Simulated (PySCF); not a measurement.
An unknown gives this computed stick spectrum. Theory: PySCF, TDDFT CAM-B3LYP/def2-SVPD, vertical, gas phase, core orbitals frozen in the response. Geometries: GFN2-xTB, one conformer each.

```
state  ν̃ (cm⁻¹)      f  main configurations (H = HOMO, L = LUMO)
   S1      44110  0.085                                 H→L (90%)
   S2      51720  0.018                               H→L+1 (77%)
   S3      51790  0.046      H→L+2 (64%), H→L+5 (14%), H→L+1 (9%)
   S4      55200  0.123                               H-1→L (79%)
   S5      56320  0.053     H→L+3 (55%), H→L+4 (15%), H→L+5 (10%)
   S6      58520  0.020   H-1→L+1 (35%), H→L+5 (18%), H→L+3 (16%)
   S7      59690  0.023     H→L+4 (46%), H→L+5 (22%), H→L+6 (12%)
   S8      60690  0.015                               H-2→L (66%)
```

Question: Which structure fits? All have the formula C5H9P.
A. `CC(C)(C)C#P`
B. `C=P(C#C)(C)C`
C. `C1P(C=CC1)C`

Answer: C. Its S1, at 5.47 eV, is the highest among the candidates; the nearest of the others has S1 at 4.42 eV. S1 is HOMO→LUMO (90%). Löwdin shares by element: HOMO phosphorus 51%, carbon 32% or more (atoms not listed hold the other 17%); LUMO carbon 58% or more, phosphorus 11% (atoms not listed hold the other 31%). At the same level the other candidates give, for their lowest levels:
- `CC(C)(C)C#P`: 4.30 eV (f 0.000); 4.65 eV (f 0.002 summed over 2 states); 7.10 eV (f 0.127 summed over 2 states); 7.28 eV (f 0.059 summed over 2 states); 7.40 eV (f 0.970); T1 3.33 eV; HOMO -8.62, LUMO 0.27 eV
- `C#CP(=C)(C)C`: 4.42 eV (f 0.025); 4.92 eV (f 0.048); 5.13 eV (f 0.037); 6.09 eV (f 0.019); 6.18 eV (f 0.011); T1 3.96 eV; HOMO -6.61, LUMO 0.91 eV
Triplets come from the Tamm–Dancoff approximation.

Timing: 3 timed runs behind this (TDDFT CAM-B3LYP/def2-SVPD; inputs of 15 atoms) needed 36 to 71 s of wall time each, on one thread (processor not recorded).
